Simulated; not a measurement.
Crystals of the chain alkanes hexane (A), heptane (B) and octane (C), and their volume per atom.

Cell A: H7C3 (P-1), 20 atoms in the cell; this is a structure built by hand that this text hasn't matched to a measured one, k-point mesh 8×7×4 on the run's own vectors.
```yaml
crystal:
  lattice:
    - [4.06150, 0.22302, -0.12576]
    - [1.42681, 4.57355, -0.01592]
    - [0.19068, 0.96197, 8.81955]
  atoms:
    - { symbol: C, position: [0.85927, 0.80223, 0.34419] }
    - { symbol: C, position: [0.87566, 0.02886, 0.21270] }
    - { symbol: C, position: [0.98994, 0.88821, 0.06621] }
    - { symbol: C, position: [0.01006, 0.11179, 0.93379] }
    - { symbol: C, position: [0.12434, 0.97114, 0.78730] }
    - { symbol: C, position: [0.14073, 0.19777, 0.65581] }
    - { symbol: H, position: [0.67356, 0.69258, 0.31731] }
    - { symbol: H, position: [0.77686, 0.90817, 0.44815] }
    - { symbol: H, position: [0.11692, 0.62475, 0.36986] }
    - { symbol: H, position: [0.05689, 0.14052, 0.24390] }
    - { symbol: H, position: [0.61659, 0.20818, 0.19180] }
    - { symbol: H, position: [0.80777, 0.77750, 0.03456] }
    - { symbol: H, position: [0.24855, 0.70775, 0.08715] }
    - { symbol: H, position: [0.19223, 0.22250, 0.96544] }
    - { symbol: H, position: [0.75145, 0.29225, 0.91285] }
    - { symbol: H, position: [0.38341, 0.79182, 0.80820] }
    - { symbol: H, position: [0.94311, 0.85948, 0.75610] }
    - { symbol: H, position: [0.88308, 0.37525, 0.63014] }
    - { symbol: H, position: [0.22314, 0.09183, 0.55185] }
    - { symbol: H, position: [0.32644, 0.30742, 0.68269] }
```

Cell B: H16C7 (P-1), 46 atoms in the cell; this is a structure built by hand that this text hasn't matched to a measured one, k-point mesh 8×8×2 on the run's own vectors.
```xyz
46
Lattice="4.5675 -0.0348 -0.1789 1.3673 4.2794 -0.1737 2.3130 2.8268 18.6866" Properties=species:S:1:pos:R:3 pbc="T T T"
C      4.9433     4.3332    10.5487
C      5.8240     4.9117    11.6511
C      5.0250     5.6141    12.7462
C      4.5203     1.9140    14.0374
C      3.7156     2.6124    15.1299
C      4.5763     3.1867    16.2525
C      3.7626     3.8774    17.3413
H      4.2353     3.5959    10.9513
H      5.5362     3.8329     9.7712
H      4.3522     5.1200    10.0596
H      6.4280     4.1084    12.1040
H      5.1812     1.3392    11.3910
H      4.2958     4.9078    13.1754
H      3.0550     2.1412    12.4684
H      6.4887     5.3857    14.3148
H      5.2495     2.6209    13.6098
H      3.1168     3.4226    14.6797
H      2.9842     1.9064    15.5550
H      5.3038     3.8947    15.8258
H      5.1759     2.3775    16.6992
H      7.6295     3.1428    17.6394
H      7.7343     4.6692    16.7497
H      4.4047     4.2930    18.1288
C      3.3044     2.7383     7.7853
C      2.4237     2.1597     6.6829
C      3.2228     1.4574     5.5878
C      3.7274     5.1574     4.2966
C      4.5321     4.4590     3.2041
C      3.6714     3.8847     2.0815
C      4.4852     3.1941     0.9927
H      4.0124     3.4755     7.3828
H      2.7115     3.2385     8.5628
H      3.8955     1.9514     8.2744
H      1.8197     2.9630     6.2300
H      3.0665     5.7322     6.9430
H      3.9519     2.1636     5.1586
H      5.1928     4.9303     5.8656
H      1.7590     1.6857     4.0192
H      2.9983     4.4506     4.7242
H      5.1309     3.6489     3.6543
H      5.2636     5.1651     2.7790
H      2.9440     3.1768     2.5082
H      3.0719     4.6939     1.6348
H      0.6183     3.9286     0.6946
H      0.5134     2.4022     1.5843
H      3.8430     2.7785     0.2052
```

Cell C: H9C4 (P-1), 26 atoms in the cell; this is a structure built by hand that this text hasn't matched to a measured one, k-point mesh 8×7×3 on the run's own vectors.
```xyz
26
Lattice="4.0748 0.4653 0.0691 1.7019 4.8032 0.0042 1.4482 0.7873 10.8816" Properties=species:S:1:pos:R:3 pbc="T T T"
C      4.3083     3.9738     4.1055
C      4.7469     5.0507     3.1188
C      5.1494     4.4863     1.7578
C      3.8776     0.7493     0.7497
C      3.3473     5.3065    10.2053
C      2.0756     1.5695     9.1972
C      2.4781     1.0051     7.8362
C      2.9167     2.0820     6.8495
H      3.9943     4.4011     5.0664
H      3.4632     3.3945     3.7093
H      5.1243     3.2660     4.3104
H      3.8883     0.8180     3.5350
H      2.2293     0.9757     2.9747
H      1.8949     3.2957     1.8243
H      4.3078     3.9094     1.3406
H      0.6466     0.8589     1.0954
H      3.0576     1.4751     0.6167
H      6.5784     5.1969     9.8596
H      4.1674     4.5807    10.3383
H      2.9172     2.1464     9.6144
H      5.3301     2.7601     9.1307
H      3.3367     5.2378     7.4200
H      4.9957     5.0801     7.9803
H      2.1007     2.7898     6.6446
H      3.2307     1.6547     5.8886
H      3.7618     2.6613     7.2457
```

Computed with an electronic-structure code (plane waves, PAW), the program's default PAW set. Each column's cells are at rest at that level. No structure search was made; lower ones may exist. Larger cells are relaxed from a start prepared with the learned potential CHGNet, on a coarser mesh till forces fall under 0.03 eV/Å, which some starts already meet. The meshes named are those of the closing points.

Values (Å³):

```csv
system,PBE+D3(BJ),r2SCAN+D4 (own geometry)
A,8.05,7.56
B,8.03,7.72
C,7.84,7.63
```

With PBE+D3(BJ) the value is lowest for C and highest for A. With r2SCAN+D4 (own geometry) the value is lowest for A and highest for B. The cells printed are those of PBE+D3(BJ). With r2SCAN+D4, A and B relaxed to clearly different cell shapes, while C kept nearly the same one. So the change of order also reflects how the molecules pack, and isn't the functionals' effect on one fixed packing.

The program is a first-principles code.
